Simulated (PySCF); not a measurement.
A side-by-side comparison of computed properties.

First species: 1-buten-3-yne, C4H4.
InChI=1S/C4H4/c1-3-4-2/h1,4H,2H2

Second species: C5H12Si.
SMILES: `C/C=C(\C)C[SiH3]`

Levels: CAM-B3LYP/def2-SVPD for dipole moment, HOMO energy, LUMO energy, HOMO–LUMO gap, static isotropic polarisability and electronic spatial extent ⟨r²⟩ about the centre of nuclear charge; TDDFT CAM-B3LYP/def2-SVPD for lowest singlet excitation; TDA CAM-B3LYP/def2-SVPD for lowest triplet excitation (Tamm–Dancoff); ΔSCF CAM-B3LYP/def2-SVPD for vertical ionisation energy; PBE0-D3(BJ)/def2-SVP for rotational constant A and rotational constant C. Geometries: PBE0-D3(BJ)/def2-SVP. All species are isolated and taken at one optimised geometry, non-relativistic unless stated. Electronic properties by PySCF.

The conformers computed, where there is a choice (atom-mapped SMILES and torsion angles):
- `[CH3:1]/[CH:2]=[C:3](\[CH3:4])[CH2:5][SiH3:6]`: C2–C3–C5–Si6 -100°

Values for the first species:

* Dipole moment: 0.41 D
* HOMO energy: -8.45 eV
* LUMO energy: 0.06 eV
* HOMO–LUMO gap: 8.51 eV
* Lowest singlet excitation: 5.41 eV
* Lowest triplet excitation (Tamm–Dancoff): 3.41 eV
* Static isotropic polarisability: 49.9 au
* Vertical ionisation energy: 9.44 eV
* Electronic spatial extent ⟨r²⟩ about the centre of nuclear charge: 303 bohr²
* Rotational constant A: 50.800 GHz
* Rotational constant C: 4.307 GHz

(1) Estimate the same properties for the second species, and the change in each.

Results:

(1) 
```
                                                         property       first      second  second less first
                                                    dipole moment      0.41 D      0.73 D            +0.32 D
                                                      HOMO energy    -8.45 eV    -7.74 eV           +0.71 eV
                                                      LUMO energy     0.06 eV     1.12 eV           +1.06 eV
                                                    HOMO–LUMO gap     8.51 eV     8.86 eV           +0.35 eV
                                        lowest singlet excitation     5.41 eV     6.09 eV           +0.68 eV
                         lowest triplet excitation (Tamm–Dancoff)     3.41 eV     3.93 eV           +0.52 eV
                                  static isotropic polarisability     49.9 au     91.4 au           +41.5 au
                                       vertical ionisation energy     9.44 eV     8.40 eV           -1.04 eV
electronic spatial extent ⟨r²⟩ about the centre of nuclear charge   303 bohr²  1036 bohr²         +733 bohr²
                                            rotational constant A  50.800 GHz   5.139 GHz        -45.661 GHz
                                            rotational constant C   4.307 GHz   1.278 GHz         -3.029 GHz
```

On the first: S1 lies 3.10 eV below the HOMO–LUMO gap; its leading configuration is HOMO−1→LUMO, weight 0.94.

On the second: No computed singlet falls in the visible range (750 to 380 nm, 1.65 to 3.26 eV); S1 lies 2.83 eV above its blue end. The principal polarisabilities are 76.1, 86.0 and 112.2 au; their mean is the isotropic value.

Wall times with 8 to 18 atoms in the input: PBE0-D3(BJ)/def2-SVP geometry optimisation (2 runs), 8.9 s to 2.5 min each; TDDFT CAM-B3LYP/def2-SVPD (2 runs), 21 s to 3.4 min each. They ran on one thread of Intel Xeon at 2.5 GHz (where recorded). Each time covers all that its run computed. Some hosts were shared with other jobs.
